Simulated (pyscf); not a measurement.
silanol (HO–SiH₃) + HO–Ga(Cl)–Cl → HO–SiH₂–O–Ga(Cl)–Cl + hydrogen (H₂) (multi-bond step; singlet surface; H–O, Ga–O, H–Si broken, Ga–O, H–H, O–Si formed). PySCF, gas phase, ωB97X-D3(BJ)/def2-SVP geometries. Energies in kcal/mol from the separated reactants.

| level | barrier | reaction energy |
|---|---|---|
| ωB97X-D3(BJ)/def2-TZVP | 3.6 | -32.7 |
| r²SCAN/def2-TZVP | … | -30.0 |
| B3LYP-D3(BJ)/def2-TZVP | … | … |
| M06-2X/def2-TZVP | 3.1 | -33.8 |
| ωB97M-D3(BJ)/def2-TZVP | 7.1 | -28.5 |
| HF/def2-TZVP | 24.8 | -25.2 |

Q: Complete the blanks.

A: 
- r²SCAN/def2-TZVP, barrier: 3.2
- B3LYP-D3(BJ)/def2-TZVP, barrier: 8.1
- B3LYP-D3(BJ)/def2-TZVP, reaction energy: -28.0

The functionals in the table span 5.0 kcal/mol in this barrier, from M06-2X to B3LYP-D3(BJ). On the reactant side the descent ends in an adduct with a Ga–O contact, 23.1 kcal/mol under the separated species and 26.7 kcal/mol under the saddle at ωB97X-D3(BJ)/def2-TZVP. On the product side the descent ends in an adduct of H₂ and HO–SiH₂–O–Ga(Cl)–Cl, 1.2 kcal/mol under the separated products and 37.5 kcal/mol under the saddle at ωB97X-D3(BJ)/def2-TZVP. What is counted as formed (Ga–O) is already present as a longer contact in the reactant adduct; forming that adduct is a step of its own. What is counted as broken (Ga–O) persists as a longer contact inside HO–SiH₂–O–Ga(Cl)–Cl, and stays there when H₂ leaves. At the saddle there is also a short H–Si contact that neither side keeps. HO–SiH₂–O–Ga(Cl)–Cl is closed into a four-membered ring by a dative Ga–O contact; Ga and Si face each other across that ring and are not bonded. One saddle was located; it need not be the lowest between these sides. Elements up to Kr have no core potential and no relativistic terms here.
